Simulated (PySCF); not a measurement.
**What builds the electron affinity along the halogens**

Calculated with PySCF 2.14 from differences of total energies of unrestricted determinants, without spin-orbit coupling. Each column adds one step, in eV (sums use unrounded values): valence MP2, valence CCSD, valence triples, then the next inner shell at CCSD(T) (F 1s, Cl 2s 2p, I 4s 4p 4d, At 5s 5p 5d). References (photodetachment measurements) marked * lie between the lowest fine-structure levels; the others compare directly ((s) semi-empirical, (t) theoretical).

| element | UHF | + MP2 | + CCSD | + (T) | + inner shell | sum | reference |
| --- | --- | --- | --- | --- | --- | --- | --- |
| F [Ne] → [He] 2s2 2p5 (x2c-TZVPPall with one added diffuse shell each of s, p, d type, spin-free X2C) | 1.178 | 2.401 | -0.482 | 0.156 | 0.004 | 3.258 | 3.401 |
| Cl [Ar] → [Ne] 3s2 3p5 (x2c-TZVPPall with one added diffuse shell each of s, p, d type, spin-free X2C) | 2.371 | 1.209 | -0.212 | 0.081 | 0.001 | 3.450 | 3.613 * |
| I [Xe] → [Kr] 4d10 5s2 5p5 (x2c-TZVPPall with one added diffuse shell each of s, p, d, f type, spin-free X2C) | 2.333 | 0.865 | -0.101 | 0.060 | 0.023 | 3.181 | 3.059 * |
| At [Rn] → [Xe] 4f14 5d10 6s2 6p5 (x2c-TZVPPall with one added diffuse shell each of s, p, d, f type, spin-free X2C) | 2.138 | 0.831 | -0.077 | 0.064 | 0.037 | 2.992 | 2.416 * |

What remains against the references is mostly basis incompleteness and, for starred values, spin-orbit coupling.

These are valence bases, so the inner-shell step is incomplete.
